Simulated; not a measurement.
The input, for the program:

```yaml
crystal:
  periodic: [false, false, false]
  atoms:
    - {symbol: F, position_ang: [0.000000, 0.000000, 0.000000]}
    - {symbol: S, position_ang: [0.000000, 0.000000, 2.356000]}
basis:
  gaussian: {orbitals: def2-SVPD}
total_charge: 1
magnetization: {spin_polarized: false, initial_magnetization: 2}
correlation: {method: sc_nevpt2, electrons: outside_noble_gas, active_space: {window: {electrons: 4, orbitals: 4}, places: [1, 2]}}
scf: {omitted_lower_state_checks: [cluster_reference]}
```

```sh
$ dft run in.yaml --threads 1 --pin off --events-out ev --progress --plain --max-ram 2393MiB
```

**Question.** One thing in this input was set wrong on purpose, beside settings that are merely unusual. What is the gravest fault, and what does the program do?

**Answer.** Two definitions of the active space. How the run ends: refused.
```
Error: invalid value for `correlation.active_space`: name one of window, places and ras
```

The run behind this (2 atoms in its input) lasted 0.03 s of wall time on one thread of Arm Neoverse V1. The host was shared, so the time is rough. The program was a development build.
